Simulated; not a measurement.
Input (CCSD(T,full)/cc-pwCVTZ):
A basis named .json is the Basis Set Exchange file of that set.

Input:
```yaml
crystal:
  periodic: [false, false, false]
  atoms:
    - {symbol: O, position_ang: [-1.05073224, -0.47616366, -0.00735618]}
    - {symbol: C, position_ang: [-0.07562986, 0.30382496, 0.00787443]}
    - {symbol: O, position_ang: [1.15136738, 0.07188593, -0.00312174]}
    - {symbol: H, position_ang: [-0.35130198, 1.41127208, 0.03657684]}
basis:
  gaussian:
    orbitals: cc-pwCVTZ.json
total_charge: -1
magnetization: {spin_polarized: false}
correlation: {method: ccsd_t, frozen_orbitals: {C: 0, H: 0, O: 0}}
```

Output:

```
Functional definition: HF
integrals: 0.30 GiB planned
861 factors; integrals over basis functions are off by at most 1.5e-3 eV
mean field: 0.34 GiB planned
mean field evaluation 1: about -5120.9142 eV, gradient 3.1e1 eV
mean field evaluation 2: about -5120.9195 eV, gradient 3.1e1 eV
mean field evaluation 4: about -5122.9110 eV, gradient 3.1e0 eV
mean field evaluation 8: about -5122.9360 eV, gradient 1.6e-4 eV
mean field evaluation 16: about -5122.9290 eV, gradient 1.5e-1 eV
mean field -5122.93596722 eV, -188.2644243445 hartree, gradient 5.1e-6 eV, S^2 0.000000; 0 other end points of the search recorded, 0 dependent functions left out
reference -5122.93596722 eV, -188.2644243445 hartree; 12, 12 occupied and 131, 131 virtual orbitals, 861 factors
second order -21.71224235 eV of doubles, -0.00000000 eV of singles
coupled cluster: 0.64 GiB planned
cycle   1  -21.13572459 eV  change    5.8e-1 eV  update   1.1e-1
cycle   2  -21.65939972 eV  change   -5.2e-1 eV  update   3.7e-2
cycle   3  -21.78359619 eV  change   -1.2e-1 eV  update   1.8e-2
cycle   4  -21.75701204 eV  change    2.7e-2 eV  update   4.8e-3
cycle   5  -21.75497271 eV  change    2.0e-3 eV  update   2.0e-3
cycle   6  -21.75602010 eV  change   -1.0e-3 eV  update   5.5e-4
cycle   7  -21.75564935 eV  change    3.7e-4 eV  update   1.8e-4
cycle   8  -21.75556859 eV  change    8.1e-5 eV  update   4.7e-5
cycle   9  -21.75558584 eV  change   -1.7e-5 eV  update   1.8e-5
perturbative correction -0.81803053 eV, -0.0300620675 hartree
Total energy: -5145.50958358 eV, -189.0939894451 hartree
```
